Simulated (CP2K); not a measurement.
# AM1 run of CH4O2 (methanediol)

Aim: the vertical ionisation energy of CH4O2 (methanediol) at AM1, from 2 runs. 

The results are computed with CP2K 2026.2.

5 further runs of the same task are left out: 4 that didn't finish, 1 set aside as unsound or not needed.

## (1) Starting point

CH4O2: 7 atoms, total charge 0, spin state singlet. SMILES: `OCO`. The shape is that of a PBE0-D4/def2-TZVP optimisation. This is a higher conformer, about 15 kJ/mol above the lowest found by a separate search.

Bond lengths: O1–C2 1.397 Å, C2–O3 1.397 Å, O1–H4 0.960 Å, C2–H5 1.100 Å, C2–H6 1.090 Å, O3–H7 0.960 Å. Angles: O1–C2–O3 114.1°, O1–C2–H5 110.6°, O1–C2–H6 106.0°, O3–C2–H5 110.6°, O3–C2–H6 106.0°, C2–O1–H4 109.5°, C2–O3–H7 109.5°, H5–C2–H6 109.4°.

## (2) A single-point energy at AM1

calc.inp

```
&GLOBAL
   PROJECT_NAME calc
   RUN_TYPE ENERGY
   PRINT_LEVEL MEDIUM
&END GLOBAL
&FORCE_EVAL
   METHOD Quickstep
   &DFT
      CHARGE 0
      MULTIPLICITY 1
      &QS
         METHOD AM1
         EPS_DEFAULT 1.0E-10
         &SE
            &COULOMB
               CUTOFF [angstrom] 50
               RC_RANGE [angstrom] 0
            &END COULOMB
            &EXCHANGE
               CUTOFF [angstrom] 50
               RC_RANGE [angstrom] 0
            &END EXCHANGE
         &END SE
      &END QS
      # no periodic images
      &POISSON
         PERIODIC NONE
         POISSON_SOLVER ANALYTIC
      &END POISSON
      &SCF
         SCF_GUESS ATOMIC
         EPS_SCF 1.0E-06
         MAX_SCF 80
         ADDED_MOS 8
         &DIAGONALIZATION
            ALGORITHM STANDARD
         &END DIAGONALIZATION
         &MIXING
            METHOD DIRECT_P_MIXING
            ALPHA 0.4
         &END MIXING
      &END SCF
      # extra output
      &PRINT
         &MOMENTS
            PERIODIC F
            REFERENCE COM
            MAX_MOMENT 1
         &END MOMENTS
         &MO ON
            ENERGIES T
            OCCUPATION_NUMBERS T
            NDIGITS 6
            &EACH
               QS_SCF 0
            &END EACH
            ADD_LAST NUMERIC
         &END MO
         &HIRSHFELD OFF
         &END HIRSHFELD
      &END PRINT
   &END DFT
   # structure
   &SUBSYS
      &CELL
         ABC [angstrom] 12.6 11.7 12.4
         PERIODIC NONE
      &END CELL
      &COORD
         O     -1.179670    -0.442480    -0.114040
         C     -0.056830     0.262760     0.326010
         O      1.123360    -0.484850     0.321120
         H     -1.170080    -0.494150    -1.073060
         H      0.069750     1.188620    -0.253590
         H     -0.249370     0.512030     1.369080
         H      1.462850    -0.541920    -0.575520
      &END COORD
      &TOPOLOGY
         &CENTER_COORDINATES
         &END CENTER_COORDINATES
      &END TOPOLOGY
   &END SUBSYS
&END FORCE_EVAL
```

Started as:

```
OMP_NUM_THREADS=1 cp2k.psmp -i calc.inp > calc.out 2>&1
```

What it wrote:

```text
CP2K| version string:                                       CP2K version 2026.2
[...]
 GLOBAL| Method name                                                        CP2K
[...]
 GLOBAL| Run type                                                         ENERGY
[...]
 *** WARNING in qs_environment.F:2210 :: More added MOs requested than     ***
 *** available. The full set of unoccupied MOs will be used. Use           ***
 *** 'ADDED_MOS -1' to always use all available MOs and to get rid of this ***
[...]
                             - Atoms:                                          7
[...]
                             - Spherical basis functions:                     16
[...]
 Number of electrons:                                                         20
[...]
     1 P_Mix/Diag. 0.40E+00    0.0     0.83285517       -25.2562236277 -2.53E+01
[...]
    16 DIIS/Diag.  0.16E-06    0.0     0.00000016       -30.3147517032 -2.35E-12
  *** SCF run converged in    16 steps ***
  Core-core repulsion energy [eV]:                           1131.08060183512589
  Core Hamiltonian energy [eV]:                             -1356.21018373195534
  Two-electron integral energy [eV]:                        -1199.55352642866933
  Electronic energy [eV]:                                   -1955.98694694629012
  Total energy [eV]:                                         -824.90634511116423
  Atomic reference energy [eV]:                               820.21390366615901
  Heat of formation [kcal/mol]:                              -108.21027896440772
[...]
 SE_DIPOLE| Moment [Debye]         -0.42253061      -1.42484968       2.09420832
 SE_DIPOLE| Derivative [a.u.]       0.00000000       0.00000000       0.00000000
 ENERGY| Total FORCE_EVAL ( QS ) energy [hartree]            -30.314751703170426
[...]
```

Wall time 0.26 s (1 thread of Arm Neoverse V1, shared host).

## (3) The doublet cation at the same level

gas.inp

```
&GLOBAL
 PROJECT gas
 RUN_TYPE ENERGY
 PRINT_LEVEL MEDIUM
&END GLOBAL

&FORCE_EVAL
 METHOD QS
 &DFT
  CHARGE 1
  MULTIPLICITY 2
  LSD T
  ! Quickstep
  &QS
   METHOD AM1
   EPS_DEFAULT 1.0E-10
   &SE
    &COULOMB
     CUTOFF [angstrom] 50
     RC_RANGE [angstrom] 0
    &END COULOMB
    &EXCHANGE
     CUTOFF [angstrom] 50
     RC_RANGE [angstrom] 0
    &END EXCHANGE
   &END SE
  &END QS
  &POISSON
   PERIODIC NONE
   POISSON_SOLVER ANALYTIC
  &END POISSON
  ! SCF settings
  &SCF
   SCF_GUESS ATOMIC
   EPS_SCF 1.0E-06
   MAX_SCF 80
   ADDED_MOS 8
   &DIAGONALIZATION
    ALGORITHM STANDARD
   &END DIAGONALIZATION
   &MIXING
    METHOD DIRECT_P_MIXING
    ALPHA 0.4
   &END MIXING
  &END SCF
  ! extra output
  &PRINT
   &MOMENTS
    PERIODIC F
    REFERENCE COM
    MAX_MOMENT 1
   &END MOMENTS
   &MO ON
    ENERGIES T
    OCCUPATION_NUMBERS T
    NDIGITS 6
    &EACH
     QS_SCF 0
    &END EACH
    ADD_LAST NUMERIC
   &END MO
   &HIRSHFELD OFF
   &END HIRSHFELD
  &END PRINT
 &END DFT
 &SUBSYS
  &CELL
   ABC 12.6 11.7 12.4
   PERIODIC NONE
  &END CELL
  &COORD
   O     -1.179670    -0.442480    -0.114040
   C     -0.056830     0.262760     0.326010
   O      1.123360    -0.484850     0.321120
   H     -1.170080    -0.494150    -1.073060
   H      0.069750     1.188620    -0.253590
   H     -0.249370     0.512030     1.369080
   H      1.462850    -0.541920    -0.575520
  &END COORD
  &TOPOLOGY
   &CENTER_COORDINATES
   &END CENTER_COORDINATES
  &END TOPOLOGY
 &END SUBSYS
&END FORCE_EVAL
```

Started as:

```
OMP_NUM_THREADS=1 cp2k.psmp -i gas.inp -o gas.out
```

What it wrote:

```text
CP2K| version string:                                       CP2K version 2026.2
[...]
 GLOBAL| Method name                                                        CP2K
[...]
 GLOBAL| Run type                                                         ENERGY
[...]
 *** WARNING in qs_environment.F:2191 :: More ADDED_MOs requested for beta ***
 *** spin than available.                                                  ***
 *** WARNING in qs_environment.F:2210 :: More added MOs requested than     ***
 *** available. The full set of unoccupied MOs will be used. Use           ***
 *** 'ADDED_MOS -1' to always use all available MOs and to get rid of this ***
[...]
                             - Atoms:                                          7
[...]
                             - Spherical basis functions:                     16
[...]
 Number of electrons:                                                         10
[...]
     1 P_Mix/Diag. 0.40E+00    0.0     0.39967097       -24.6909888924 -2.47E+01
[...]
    42 DIIS/Diag.  0.92E-06    0.0     0.00000069       -29.9023459111  1.14E-11
  *** SCF run converged in    42 steps ***
  Core-core repulsion energy [eV]:                           1131.08060183512589
  Core Hamiltonian energy [eV]:                             -1310.61865192509686
  Two-electron integral energy [eV]:                        -1268.29232541850342
  Electronic energy [eV]:                                   -1944.76481463434857
  Total energy [eV]:                                         -813.68421279922279
  Atomic reference energy [eV]:                               820.21390366615901
  Heat of formation [kcal/mol]:                               150.57826049478544
[...]
 SE_DIPOLE| Moment [Debye]         -0.56014272      -2.25624934       2.83179323
 SE_DIPOLE| Derivative [a.u.]       0.00000000       0.00000000       0.00000000
 ENERGY| Total FORCE_EVAL ( QS ) energy [hartree]            -29.902345911127711
[...]
```

Run time: 0.34 s. Hardware: 1 thread of Arm Neoverse V1, shared host.

## (4) Outcome

Level: AM1.

| quantity | value |
| --- | --- |
| singlet CH4O2: total energy | -30.31475 Eh |
| singlet CH4O2: dipole moment | 2.57 D |
| singlet CH4O2: HOMO energy | -11.51 eV |
| singlet CH4O2: LUMO energy | 3.27 eV |
| singlet CH4O2: HOMO–LUMO gap | 14.78 eV |
| singlet CH4O2: heat of formation | -108.2 kcal/mol |
| doublet cation: total energy | -29.90235 Eh |
| doublet cation: HOMO energy (highest over α and β) | -19.08 eV |
| doublet cation: LUMO energy (lowest over α and β) | -10.91 eV |
| doublet cation: heat of formation | 150.6 kcal/mol |
| vertical ionisation energy (to the doublet cation) | 11.222 eV |

In words: The vertical ionisation energy comes to 11.22 eV (259 kcal/mol).
